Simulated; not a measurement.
**How the high-frequency dielectric constant of 2H MoTe2 moves with the method**

No measured dielectric constant is given for comparison.

```
level (code)               value  cell (Å³/atom)
-------------------  -----------  --------------
LDA         16.7 ± 0.09           24.96
PBE          14.3 ± 0.1           28.00
PBEsol      16.9 ± 0.09           24.96
PBE-D3(BJ)  18.0 ± 0.09           24.17
r²SCAN       15.9 ± 0.1           24.96
```

For crystals that are not cubic the mean over three axes is given.  A ± on a computed value is a rough bar: the spread of its extrapolation, a floor set from checks against published values, or a statistical error. PBE: the cell comes from a level without a dispersion term, which matters for the spacing of layers, chains or molecules. Values are at the measured cell; PBE at the level's own relaxed cell; PBE-D3(BJ) at the level's own relaxed cell. Cutoffs differ between the levels. The program's density-functional and Hartree–Fock values are scalar-relativistic unless marked +SOC, with PAW data made under PBE.

The program is a quantum-chemistry and plane-wave code.
